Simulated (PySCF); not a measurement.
Molecule: SMILES CC=O, C$_{2}$H$_{4}$O.

Cartesian coordinates in Å; atom numbers follow the order of the lines, from 1:
```xyz
7

C    -0.5891   -0.0105   -0.2651
C     0.7818   -0.0160    0.3387
O     1.4594   -0.9954    0.4926
H    -0.6278    0.6989   -1.1076
H    -1.3163    0.3488    0.4820
H    -0.8650   -1.0187   -0.6010
H     1.1570    0.9929    0.6605
```

Geometry PBE0-D3(BJ)/def2-SVP throughout; GIAO in PySCF 2.14, gas phase, one conformer, non-relativistic; equivalent atoms averaged; basis pcSseg-2.

Q: How do the absolute shieldings σ depend on the functional? (ppm; last column core-seconds on shared hosts with different chips, so compare them loosely; the GGAs took longer than the global hybrids here, which isn't the general rule, and the cause wasn't traced)

A: 
```
functional                    kind     C2     C1      O3     H7  H4/H5/H6  core-s
        HF            Hartree–Fock  -11.0  160.1  -352.0  22.36     29.60       3
       LDA                     LDA  -35.4  143.7  -389.0  20.25     28.67     8.2
       PBE                     GGA  -27.0  144.3  -361.9  20.77     29.10      10
      BLYP                     GGA  -30.7  139.9  -360.4  21.02     29.30      10
      BP86                     GGA  -26.4  144.2  -357.5  20.87     29.16     9.9
      OPBE                     GGA  -15.3  150.5  -333.2  20.83     29.11      10
       KT2                     GGA  -11.3  149.1  -316.1  21.13     29.18      10
       KT3                     GGA  -10.5  148.5  -307.3  21.30     29.33      11
     B97-D                     GGA  -20.7  145.0  -330.6  21.14     29.32     9.7
     B3LYP           global hybrid  -27.9  144.7  -367.7  21.31     29.31     6.8
      PBE0           global hybrid  -23.3  149.8  -369.1  21.18     29.16     6.7
  mPW1PW91           global hybrid  -23.9  149.3  -369.1  21.26     29.21     5.2
      WP04           global hybrid  -34.8  138.4  -345.2  21.97     29.54     5.7
     B97-2           global hybrid  -19.6  149.7  -347.4  21.35     29.28     5.3
 BHandHLYP           global hybrid  -22.8  150.7  -368.7  21.72     29.36     5.3
 CAM-B3LYP  range-separated hybrid  -28.3  147.8  -372.6  21.38     29.23       7
   wB97X-D  range-separated hybrid  -24.3  149.9  -370.7  21.40     29.26     6.9
   LC-wPBE  range-separated hybrid  -26.4  153.4  -369.0  21.46     29.21     9.6
```

Q: Which nucleus moves most, in ppm?

A: O3 (aldehyde oxygen): from -389.0 ppm with LDA to -307.3 ppm with KT3. The smallest spread is 0.94 ppm, at H4/H5/H6. Proton shifts span only some 12 ppm, so a few tenths of a ppm matter as much there as several ppm in carbon.

Hardware used for the timed runs behind this: one thread of Arm Neoverse V2 (where recorded). Some machines were shared with other jobs.
